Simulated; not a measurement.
**Four-centre ligand exchange**

Start structure (SiNH7O, singlet), relaxed at PBE0-D4/def2-TZVP:

| atom | x (Å) | y (Å) | z (Å) |
| --- | --- | --- | --- |
| Si1 | -0.9826 | -0.2596 | 0.1170 |
| O2 | -0.1831 | 0.2155 | 1.4818 |
| H3 | -0.8297 | -1.7301 | 0.1548 |
| H4 | -2.4039 | 0.1743 | 0.1699 |
| N5 | -0.3920 | 0.3608 | -1.3567 |
| H6 | 2.3135 | -0.5054 | 0.8255 |
| H7 | 2.9414 | -0.7013 | 0.4697 |
| H8 | -0.1693 | 1.1536 | 1.6773 |
| H9 | 0.5184 | 0.1424 | -1.7243 |
| H10 | -0.8126 | 1.1498 | -1.8151 |

The step: SiNH₅O ([NH2][SiH2][OH]) + H₂ → SiNH₅ ([NH2][SiH3]) + H₂O; bonds formed: Si1–H7, O2–H6; bonds broken: Si1–O2, H6–H7. Basis: def2-TZVPP and def2-QZVPP; cores frozen in the correlated methods. Extrapolation: Hartree–Fock as exp(−7.88 √X), correlation as X^−2.97. Energies below are by CCSD(T) at an estimated basis limit (MP2 extrapolated from triple and quadruple zeta, plus CCSD(T) − MP2 in triple zeta).

Question: What are the electronic barrier and the energy of the step, from the start structure to the end structure? (Judge from chemistry; the value comes from the calculation.)

Answer: The calculation gives: Barrier 2.449 eV; step energy 0.739 eV (uphill); reverse barrier, their difference, 1.710 eV. Barrier and step energy count from the start structure, the reverse barrier from the end structure.

The saddle point: One imaginary mode of 1340i cm⁻¹.
| pair | start (Å) | saddle (Å) | end (Å) |
| --- | --- | --- | --- |
| Si1–H7 | 3.96 | 1.76 | 1.48 |
| O2–H6 | 2.68 | 1.20 | 0.96 |
| Si1–O2 | 1.65 | 1.90 | 3.77 |
| H6–H7 | 0.75 | 1.05 | 3.74 |

Zero-point energy (harmonic, PBE0-D4): ZPE is 1.876 eV at the start and 1.965 eV at the saddle, so the barrier goes from 2.449 to 2.538 eV.

No T1 diagnostic of these runs exceeds 0.012.

Labels in which every atom is bracketed show which atoms are joined, not bond orders.

For scale, one of the runs: CCSD(T)/def2-TZVPP, 202 basis functions, launched by `dft run in.yaml --threads 2 --pin off --events-out ev --progress --plain --max-ram 4352MiB`. Time: 100 s of wall clock on 2 CPU threads of an Arm Neoverse N1; the host was shared. Peak host memory: 2.5 GiB.
